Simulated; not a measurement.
Reaction: NH3 (SMILES N) → NH2 (SMILES [NH2], doublet) + H (doublet) (the H-N bond breaks)
Each species at its own B3LYP-D3(BJ)/def2-TZVP minimum.

Property: bond dissociation energy (enthalpy at 298 K, B3LYP-D3(BJ) rigid-rotor harmonic-oscillator terms), in kcal/mol. Radicals and triplets start from unrestricted determinants; spin-orbit coupling is neglected. CBS(X,Y): correlation extrapolated as X^-3, Hartree-Fock from the larger set (Q,5: extrapolated as (X+1)exp(-9√X)). A bracket is a step between two methods taken in the basis named. The functionals are non-relativistic, so their misses hold any scalar relativity. Double hybrids freeze cores in their MP2 part. '+ core + X2C': CCSD(T) terms for core correlation (cc-pwCVTZ) and scalar relativity (cc-pVTZ-DK). For partners of very few electrons the exact lower level stands in for a higher one.

CCSD(T)/CBS(cc-pVQZ,cc-pV5Z) + [CCSDT(Q) - CCSD(T)]/cc-pVQZ + [CCSDTQ - CCSDT(Q)]/cc-pVDZ + core + X2C gives 107.4 kcal/mol.

Problem. How far off this value is PBE/def2-TZVPD, in which direction, and which of these levels come nearer: B3LYP/def2-TZVPD, wB97M-V/def2-TZVPD, B2PLYP/def2-TZVPD, CCSD(T)/CBS(cc-pVQZ,cc-pV5Z) + core + X2C?

Solution. PBE gives 104.7 kcal/mol, 2.7 kcal/mol below it. Differences of the others: B3LYP/def2-TZVPD -3.0; wB97M-V/def2-TZVPD -0.9; B2PLYP/def2-TZVPD -3.0; CCSD(T)/CBS(cc-pVQZ,cc-pV5Z) + core + X2C 0.1 kcal/mol. Nearer than PBE: wB97M-V/def2-TZVPD, CCSD(T)/CBS(cc-pVQZ,cc-pV5Z) + core + X2C.
